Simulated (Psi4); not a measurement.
**C3H7Cl (1-chloropropane): OMP2/6-31G(d) (density fitting for correlation, spherical functions)**

What is the energy change on altering one bond length of C3H7Cl (1-chloropropane) at OMP2/6-31G* (density fitting for correlation, spherical functions)? 

The calculation is run with Psi4 1.11.

2 further runs of the same task are left out: 1 that didn't finish, 1 set aside as unsound or not needed.

## Step 1: The structure to begin with

C3H7Cl has 11 atoms, charge 0, and is taken as a singlet. As SMILES, `CCCCl`. The coordinates come from a PBE0-D4/def2-TZVP relaxation. This is one conformer, not always the lowest.

Bond lengths: C1–C2 1.517 Å, C2–C3 1.511 Å, C3–Cl4 1.790 Å, C1–H5 1.091 Å, C1–H6 1.092 Å, C1–H7 1.094 Å, C2–H8 1.094 Å, C2–H9 1.097 Å, C3–H10 1.089 Å, C3–H11 1.091 Å. Some angles: C1–C2–C3 114.0°, C2–C3–Cl4 112.2°, C1–C2–H8 110.4°, C1–C2–H9 109.9°, C3–C2–H8 109.0°, C3–C2–H9 106.7°, C2–C1–H5 111.0°, C2–C1–H6 111.0°, C2–C1–H7 111.1°, C2–C3–H10 111.6°.

## Step 2: The energy at OMP2/6-31G(d) (density fitting for correlation, spherical functions)

File run.py:

```python
import psi4

psi4.set_memory('1600 MB')
psi4.set_num_threads(1)
psi4.set_output_file('output.dat', False)

m = psi4.geometry("""
C     -0.811400     1.004000     0.042600
C     -0.136300    -0.246800     0.573600
C      0.973200    -0.768100    -0.310500
Cl     0.367700    -1.319700    -1.901800
H     -1.275800     0.816000    -0.927000
H     -1.588000     1.349300     0.727700
H     -0.090500     1.816700    -0.083200
H     -0.872100    -1.041800     0.726600
H      0.310900    -0.042500     1.554000
H      1.471500    -1.627200     0.136700
H      1.716000     0.003200    -0.518100
symmetry c1
no_reorient
no_com
""")

psi4.set_options({
    'reference': 'rhf',
    'puream': True,
    'e_convergence': 1e-09,
    'd_convergence': 1e-08,
    'scf_type': 'pk',
    'num_frozen_docc': 8,
})

e_tot, wfn = psi4.energy("omp2/6-31G*", return_wfn=True)
print(f'total energy {e_tot:.8f} hartree = {e_tot * 27.211386:.5f} eV')
```

Started as:

```bash
$ python run.py
```

output.dat:

```text
[...]
  Running in c1 symmetry.
[...]
  Nuclear repulsion =  163.291933760511938
[...]
  Multiplicity = 1
[...]
  Nalpha       = 21
  Nbeta        = 21
[...]
    Number of basis functions: 74
[...]
   @RHF iter   1:  -577.08847495138639   -5.12480e-01   4.39365e-03 DIIS/ADIIS
[...]
   @RHF iter  11:  -577.16312938054580   -1.81899e-12   6.17156e-09 DIIS
[...]
    Orbital Energies [Eh]
    ---------------------
    Doubly Occupied:
       1A   -104.797988     2A    -11.288241     3A    -11.236131
       4A    -11.216655     5A    -10.537699     6A     -8.006191
       7A     -8.002999     8A     -8.002945     9A     -1.142398
      10A     -1.040788    11A     -0.921366    12A     -0.807729
      13A     -0.649573    14A     -0.636812    15A     -0.587249
      16A     -0.544393    17A     -0.516587    18A     -0.503552
      19A     -0.484217    20A     -0.428220    21A     -0.426798
[...]
  @RHF Final Energy:  -577.16312938054580
   => Energetics <=
    Nuclear Repulsion Energy =            163.2919337605119381
    One-Electron Energy =               -1117.3530613900245498
    Two-Electron Energy =                 376.8979982489668146
    Total Energy =                       -577.1631293805457972
[...]
 Multipole Moments:
 ------------------------------------------------------------------------------------
     Multipole            Electronic (a.u.)      Nuclear  (a.u.)        Total (a.u.)
 ------------------------------------------------------------------------------------
 L = 1.  Multiply by 2.5417464519 to convert [e a0] to [Debye]
 Dipole X            :        -11.2792417           11.4817870            0.2025453
 Dipole Y            :         40.4313208          -40.1124606            0.3188602
 Dipole Z            :         55.4146693          -54.5747236            0.8399457
 Magnitude           :                                                    0.9209806
[...]
	Warning: cc_lambda option is changed to TRUE
	For this residual convergence, default PCG convergence is:     1.00e-07
[...]
	DF-MP2 Total Energy (a.u.)         :  -577.68220782652202
[...]
	DF-MP2 Total Energy (a.u.)         :  -577.68693768202979
[...]
	DF-OMP2 Total Energy (a.u.)        :  -577.68693768202502
[...]
```

Standard output:

```text
total energy -577.68693768 hartree = -15719.66225 eV
```

Run time: 16 s. Hardware: 1 thread of Intel Xeon Platinum 8259CL at 2.50GHz (Skylake/Cascade Lake), shared host; peak memory 0.29 GiB.

## Step 3: The distorted shape, same level

File c3h7cl.json:

```json
{
 "schema_name": "qcschema_input",
 "schema_version": 1,
 "molecule": {
  "schema_name": "qcschema_molecule",
  "schema_version": 2,
  "symbols": ["C", "C", "C", "Cl", "H", "H", "H", "H", "H", "H", "H"],
  "geometry": [-2.0041566, 2.70903011, -0.34204799, -0.72840249, 0.34536068, 0.66139658, 1.36824864, -0.63975355, -1.00931028, 0.22401947, -1.68212648, -4.01643146, -2.88174541, 2.3537616, -2.17432644, -3.47171791, 3.36155254, 0.95260338, -0.64185304, 4.24481054, -0.57977553, -2.11886298, -1.15697159, 0.95052468, 0.11668303, 0.73143172, 2.51408408, 2.78073199, -3.07496235, 0.25832556, 2.77193721, 0.81779221, -1.40161743],
  "molecular_charge": 0,
  "molecular_multiplicity": 1,
  "fix_symmetry": "c1"
 },
 "driver": "energy",
 "model": {
  "method": "omp2",
  "basis": "6-31G*"
 },
 "keywords": {
  "puream": true,
  "e_convergence": 1e-09,
  "d_convergence": 1e-08,
  "scf_type": "pk",
  "num_frozen_docc": 8
 }
}
```

Started as:

```bash
$ psi4 --qcschema c3h7cl.json -n 1 --memory 1600MB
```

stdout:

```text
[...]
  Running in c1 symmetry.
[...]
  Nuclear repulsion =  161.242577694208592
[...]
  Multiplicity = 1
[...]
  Nalpha       = 21
  Nbeta        = 21
[...]
    Number of basis functions: 74
[...]
   @RHF iter   1:  -576.99424087557088   -6.95306e-01   4.48776e-03 DIIS/ADIIS
[...]
   @RHF iter  12:  -577.07638188347960   -5.68434e-13   3.77150e-09 DIIS
[...]
    Orbital Energies [Eh]
    ---------------------
    Doubly Occupied:
       1A   -104.807557     2A    -11.339179     3A    -11.242412
       4A    -11.222967     5A    -10.546902     6A     -8.015388
       7A     -8.012114     8A     -8.012076     9A     -1.142930
      10A     -1.046989    11A     -0.911606    12A     -0.799541
      13A     -0.646912    14A     -0.607310    15A     -0.580210
      16A     -0.548265    17A     -0.513959    18A     -0.492458
      19A     -0.484303    20A     -0.435415    21A     -0.396609
[...]
  @RHF Final Energy:  -577.07638188347960
   => Energetics <=
    Nuclear Repulsion Energy =            161.2425776942085918
    One-Electron Energy =               -1113.0277176410486391
    Two-Electron Energy =                 374.7087580633603920
    Total Energy =                       -577.0763818834795984
[...]
 Multipole Moments:
 ------------------------------------------------------------------------------------
     Multipole            Electronic (a.u.)      Nuclear  (a.u.)        Total (a.u.)
 ------------------------------------------------------------------------------------
 L = 1.  Multiply by 2.5417464519 to convert [e a0] to [Debye]
 Dipole X            :          1.3735910           -1.3574993            0.0160916
 Dipole Y            :         -4.7781602            5.2872770            0.5091168
 Dipole Z            :         -7.1941013            7.8795913            0.6854899
 Magnitude           :                                                    0.8540230
[...]
	Warning: cc_lambda option is changed to TRUE
	For this residual convergence, default PCG convergence is:     1.00e-07
[...]
	DF-MP2 Total Energy (a.u.)         :  -577.60589763108499
[...]
	DF-MP2 Total Energy (a.u.)         :  -577.61157554376086
[...]
	DF-OMP2 Total Energy (a.u.)        :  -577.61157554374131
[...]
```

The result, in JSON:

```text
{
 "driver": "energy",
 "model": {
  "method": "omp2",
  "basis": "6-31G*"
 },
 "success": true,
 "return_result": -577.6115755437413,
 "properties": {
  "calcinfo_nbasis": 74,
  "calcinfo_nmo": 74,
  "calcinfo_nalpha": 21,
  "calcinfo_nbeta": 21,
  "calcinfo_natom": 11,
  "nuclear_repulsion_energy": 161.2425776942086,
  "return_energy": -577.6115755437413,
  "scf_one_electron_energy": -1113.0277176410486,
  "scf_two_electron_energy": 374.7087580633604,
  "scf_dipole_moment": [0.016091627387849528, 0.5091167524717406, 0.685489911681179],
  "scf_total_energy": -577.0763818834796,
  "scf_iterations": 12,
  "mp2_singles_energy": 0.0,
  "mp2_doubles_energy": -0.5295157476053747,
  "mp2_correlation_energy": -0.5295157476053873,
  "mp2_total_energy": -577.605897631085
 }
}
```

Run time: 15 s. Hardware: 1 thread of Intel Xeon Platinum 8259CL at 2.50GHz (Skylake/Cascade Lake), shared host; peak memory 0.29 GiB.

## Step 4: Results

Level: OMP2/6-31G* (density fitting for correlation, spherical functions), 8 core orbitals frozen.

```
                                                          quantity          value
                                         first shape: total energy  -577.68694 Eh
                  first shape: HOMO energy (Hartree–Fock orbitals)      -11.61 eV
                  first shape: LUMO energy (Hartree–Fock orbitals)        5.50 eV
                first shape: HOMO–LUMO gap (Hartree–Fock orbitals)       17.12 eV
          first shape: correlation energy (8 core orbitals frozen)     -523.8 mEh
                                     distorted shape: total energy  -577.61158 Eh
              distorted shape: HOMO energy (Hartree–Fock orbitals)      -10.79 eV
              distorted shape: LUMO energy (Hartree–Fock orbitals)        3.59 eV
            distorted shape: HOMO–LUMO gap (Hartree–Fock orbitals)       14.38 eV
      distorted shape: correlation energy (8 core orbitals frozen)     -535.2 mEh
energy change with the C3–H10 bond stretched from 1.089 to 1.634 Å       2.051 eV
```

With the C3–H10 bond stretched from 1.089 to 1.634 Å the energy rises by 2.05 eV (198 kJ/mol). The first shape isn't relaxed at this level, so the change isn't measured from a minimum.
